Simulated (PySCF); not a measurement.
# Core binding energy against partial charge

2-chlorobutane, C₄H₉Cl.
Numbering: `[CH3:1][CH2:2][C@H:3]([CH3:4])[Cl:5]`

Binding energies: PySCF, delta-SCF UKS SCAN, pcX-2 on the ionised atom, pcseg-1 elsewhere, spin-free X2C. Charges: PBE0/pcSseg-1 ground-state density, for the ionised atom.

```tsv
atom	environment	C 1s (eV)	Mulliken (e)	IAO (e)	Hirshfeld (e)	ESP (e)
C1	methyl carbon	290.58	-0.255	-0.421	-0.123	-0.371
C2	chain CH2 carbon	290.86	-0.224	-0.253	-0.071	+0.095
C4	methyl carbon	290.88	-0.185	-0.421	-0.124	-0.522
C3	sp3 C–Cl carbon	292.14	-0.323	-0.070	+0.020	+0.056
```

Question: Give the correlation coefficient and slope of binding energy on charge for each scheme.

Answer: Hirshfeld: r = 0.94, slope 9.7 eV per e; IAO: r = 0.91, slope 3.8 eV per e; ESP: r = 0.55, slope 1.2 eV per e; Mulliken: r = -0.77, slope -9.2 eV per e. Hirshfeld charges have the highest r, on only 4 points.

Question: The point-charge model writes a binding energy as kq + V + constant, with V the potential of the other atoms' charges at the site. What does it give with the ESP charges?

Answer: V = Σ 14.40 eV Å × q/r over all other atoms: +4.82 eV at C1, -1.15 eV at C2, +6.88 eV at C4, -1.25 eV at C3. Fitting binding energy − V to q gives k = 14.7 eV per e and leaves an rms residual of 0.71 eV, against 0.50 eV for the fit on q alone. The model has no term for differences in relaxation between sites.

Isolated species at its GFN2-xTB geometry (one conformer only).

Shape of the structure used: `[CH3:1][CH2:2][C@H:3]([CH3:4])[Cl:5]`: C1–C2–C3–C4 -176°.

Time and hardware: of two timed runs behind this (inputs of 14 atoms), the shorter needed 9.9 s of wall time and the longer 46 s, on one thread (processor not recorded). Among them: PBE0/pcSseg-1 NMR shielding, 9.9 s.
